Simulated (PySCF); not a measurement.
A mixed set of molecules.

All values: CAM-B3LYP/def2-SVPD (PySCF) at PBE0-D3(BJ)/def2-SVP geometries, gas phase, one conformer each. Core orbitals are frozen in the response; Δα² is half the sum of the squared differences of the principal polarisabilities. The calculation is non-relativistic, for gallium, germanium and bromine too.

Question: Rank by HOMO–LUMO gap, lowest first.
A. `FC(F)OC1SCCS1`
B. `C(#[C][GeH2][NH]C)C`
C. `c1ccnnc1`
D. `CCCC[S@@+](C)[AlH3-]`
E. `C#[N+][S-]`
F. `[Ga]([Br])([Cl])[NH]C`

Answer: C (7.80 eV), E (8.06 eV), F (8.31 eV), A (8.80 eV), B (8.95 eV), D (9.76 eV).

Question: Rank by polarisability anisotropy Δα, lowest first.
A. `[S-][N+]#C` (thiofulminic acid)
B. `[CH3:1][NH:2][Ga:3]([Cl:4])[Br:5]` with C1–N2–Ga3–Cl4 180°
C. `[F:1][CH:2]([F:3])[O:4][CH:5]1[S:6][CH2:7][CH2:8][S:9]1` with F1–C2–O4–C5 -175°, C2–O4–C5–S6 64°, O4–C5–S6–C7 97°, C5–S6–C7–C8 -11°, S6–C7–C8–S9 42°, C7–C8–S9–C5 -51°
D. `[CH3:1][CH2:2][CH2:3][CH2:4][S@@+:5]([CH3:6])[AlH3-:7]` with C1–C2–C3–C4 180°, C2–C3–C4–S5 -179°, C3–C4–S5–C6 -178°
E. `[CH3:1][C:2]#[C:3][GeH2:4][NH:5][CH3:6]` with C3–Ge4–N5–C6 -177°

Answer: C (2.92 Å³), B (4.51 Å³), D (4.79 Å³), A (6.96 Å³), E (7.29 Å³).

Question: Rank by vertical ionisation energy (ΔSCF), lowest first.
A. `C[NH][Ga]([Cl])[Br]`
B. `C1=CN=CN=C1`
C. `CC#[C][GeH2][NH]C`
D. `n1ncccc1`

Answer: C (8.67 eV), D (9.08 eV), A (9.44 eV), B (9.88 eV).

All values together:

```csv
SMILES,formula,μ (D),HOMO (eV),LUMO (eV),α (Å³),Δα (Å³),electrons,α per electron (Å³),ΔSCF removal energy (eV)
C[NH][Ga]([Cl])[Br],CH4BrClGaN,2.64,-8.78,-0.47,12.28,4.51,100,0.123,9.44
C#[N+][S-],CHNS,3.91,-7.95,0.11,6.77,6.96,30,0.226,9.10
CCCC[S@@+](C)[AlH3-],C5H15AlS,4.71,-8.93,0.82,17.43,4.79,74,0.236,–
FC(F)OC1SCCS1,C4H6F2OS2,3.40,-8.29,0.51,13.48,2.92,88,0.153,–
CC#[C][GeH2][NH]C,C4H9GeN,1.24,-7.95,1.00,13.12,7.29,72,0.182,8.67
c1cncnc1,C4H4N2,2.40,-8.94,-0.25,8.29,4.66,42,0.197,9.88
c1ccnnc1,C4H4N2,4.31,-8.26,-0.46,8.38,4.69,42,0.200,9.08
```

Conformers: `[CH3:1][NH:2][Ga:3]([Cl:4])[Br:5]` with C1–N2–Ga3–Cl4 180°; `[CH3:1][CH2:2][CH2:3][CH2:4][S@@+:5]([CH3:6])[AlH3-:7]` with C1–C2–C3–C4 180°, C2–C3–C4–S5 -179°, C3–C4–S5–C6 -178°; `[F:1][CH:2]([F:3])[O:4][CH:5]1[S:6][CH2:7][CH2:8][S:9]1` with F1–C2–O4–C5 -175°, C2–O4–C5–S6 64°, O4–C5–S6–C7 97°, C5–S6–C7–C8 -11°, S6–C7–C8–S9 42°, C7–C8–S9–C5 -51°; `[CH3:1][C:2]#[C:3][GeH2:4][NH:5][CH3:6]` with C3–Ge4–N5–C6 -177°.

A dash marks a removal energy that wasn't run or isn't settled.

Q: By how much does the ΔSCF value exceed −ε(HOMO) over the species that have both?

A: By 0.66 to 1.15 eV, 0.86 eV on average, over 5 species.

Timing: 7 timed runs behind this (TDDFT CAM-B3LYP/def2-SVPD; inputs of 4 to 22 atoms) took 4.8 s to 9.8 min of wall time each (median 1.9 min), on one thread of Arm Neoverse V1 (where recorded). Some hosts were shared with other jobs.
